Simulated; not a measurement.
Species: N2O (charge -1, doublet). 
Structure (B3LYP-D3(BJ)/def2-TZVP minimum search):
```xyz
3

N     -0.0270     0.1527    -1.1784
N      0.0610    -0.3325    -0.0951
O     -0.0297     0.1572     1.1143
```
Charge -1, spin multiplicity 2.

Basis-set convergence of Hartree-Fock and CCSD correlation energies (hartree) with the program. Cores are frozen in the correlated levels unless marked. Open shells are spin-unrestricted. Spin-orbit coupling is left out. Non-relativistic.

```csv
basis,functions,E(HF),"E(corr, CCSD)"
aug-cc-pVDZ,69,-183.69571,-0.54069
aug-cc-pVTZ,138,(withheld),(withheld)
```

Question: What belongs in the gaps?

Answer: 
- aug-cc-pVTZ, E(HF): -183.73373
- aug-cc-pVTZ, E(corr, CCSD): -0.64135
